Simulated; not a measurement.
# Width of the whole s-p valence band of zinc-blende AlN (metastable phase) at several levels of theory

No measured value is used here.

| level (code) | value (eV) | cell (Å³/atom) |
|---|---|---|
| LDA | 14.77 | 10.50 |
| BLYP | 14.82 | 10.50 |
| PBE | 14.92 | 10.50 |
| PBEsol | 14.90 | 10.50 |
| RPBE | 14.97 | 10.50 |
| PBEsol-D3(BJ) | 15.01 | 10.31 |
| rVV10 | 14.76 | 10.73 |
| r²SCAN | ? | 10.50 |
| HSE06 | ? | 10.50 |
| PBE0 | 16.42 | 10.50 |
| r²SCAN0 | ? | 10.50 |
| r²SCANh | ? | 10.50 |

Task: Fill in the missing entries.

Result: 
- r²SCAN, value (eV): 15.70
- HSE06, value (eV): 16.38
- r²SCAN0, value (eV): 16.90
- r²SCANh, value (eV): 16.18

Widths are read from band energies on the run's k points.  Values are at the measured cell; PBEsol-D3(BJ) at the level's own relaxed cell; rVV10 at the level's own equilibrium cell. Cutoffs and k meshes differ between the levels. The program's density-functional and Hartree–Fock values are scalar-relativistic unless marked +SOC, with PAW data made under PBE.
